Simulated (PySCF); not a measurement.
**Substituent effects on chemical shifts**

Parent skeleton `[CH3:1][C:2](=[O:3])[c:4]1[cH:5][cH:6][cH:7][cH:8][cH:9]1`; one hydrogen on atom 7 is replaced by X. Hydrogens on one atom are averaged.

Method: GIAO PBE0/pcSseg-1 shieldings, coordinates at the GFN2-xTB level, in PySCF 2.14 (a single conformation, in vacuum, non-relativistic Hamiltonian, equivalent nuclei averaged).

Referencing at the same level of theory: ¹³C and ¹H against TMS; ¹⁷O vs H2O.

Parent (X = H): C1 28.7, C2 200.2, O3 649.4, C4 140.0, C5/C9 135.1, C6/C8 133.8, C7 139.0, H(C1) 2.66, H(C5)/H(C9) 8.39 ppm. Effects are Δδ = δ(X) − δ(H), positive for deshielding.

Question: Order these by the shift of O3, most shielded first.
A. X = Cl
B. X = F
C. X = SH

Answer: C (-10.9 ppm), B (-6.5 ppm), A (-0.5 ppm).

Unscaled 17O shifts of doubly bonded oxygen tend to come out too high, by tens of ppm or more. Experimental scales use liquid or dissolved standards, which lie at an offset from isolated H2O (liquid H2O: subtract about 36 ppm).

Run times: 4 timed runs behind this (PBE0/pcSseg-1 NMR shielding; inputs of 17 to 18 atoms) took 20 to 50 s of wall time each, on one thread of Arm Neoverse V1 (where recorded). Some hosts were shared, so the times are rough.
